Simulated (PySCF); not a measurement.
How the numbers were obtained: NMR shieldings at PBE0/pcSseg-1/GIAO, PBE0-D3(BJ)/def2-SVP structure, in PySCF 2.14.0 with density-fitted response routines (isolated molecule, a single conformation, one averaged value for each set of equivalent atoms, relativity neglected).

Referencing at the same level of theory: TMS for 1H, 13C. Shifts are as computed. Against solution values, carbons near 30 ppm lie about +2 ppm off and those near 130 ppm about +5 ppm; carbons on S a further +3 ppm. Of 1211 compounds with measured shifts, 218 miss one by over three times the rms of a fit or turn the order of signals round; such compounds aren't used in these exercises.

Q: Order these molecules by the shift of their most shielded carbon-bound hydrogen, lowest δ first.
A. C=C=C(C)C
B. C=C=CCC
C. C=CCC=C

A: B (1.04 ppm, hydrogen on a methyl carbon), A (1.70 ppm, hydrogen on an allylic methyl carbon), C (2.76 ppm, hydrogen on an allylic sp3 CH2).

Q: Order these molecules by the shift of their most deshielded carbon-bound hydrogen, lowest δ first.
A. CCCSCF
B. C=CCC=C
C. C=C=C(C)C

A: C (4.82 ppm, hydrogen on a terminal carbon of a cumulated C=C=C unit), A (5.32 ppm, hydrogen on an sp3 CH2 bonded to F and S), B (5.84 ppm, hydrogen on an alkene CH).

Q: How many 13C and 1H signals does each give (equivalence by symmetry and fast rotation, but not about amide C–N or C=N bonds)? `C=CCC=C`, `C=C=C(C)C`, `C=C=CCC`, `CCCSCF`

A: C=CCC=C: 3 C, 4 H; C=C=C(C)C: 4 C, 2 H; C=C=CCC: 5 C, 4 H; CCCSCF: 4 C, 4 H.

Timing: 4 timed runs behind this (PBE0/pcSseg-1 NMR shielding; inputs of 13 to 15 atoms) took 10 to 17 s of wall time each, on one thread (processor not recorded).
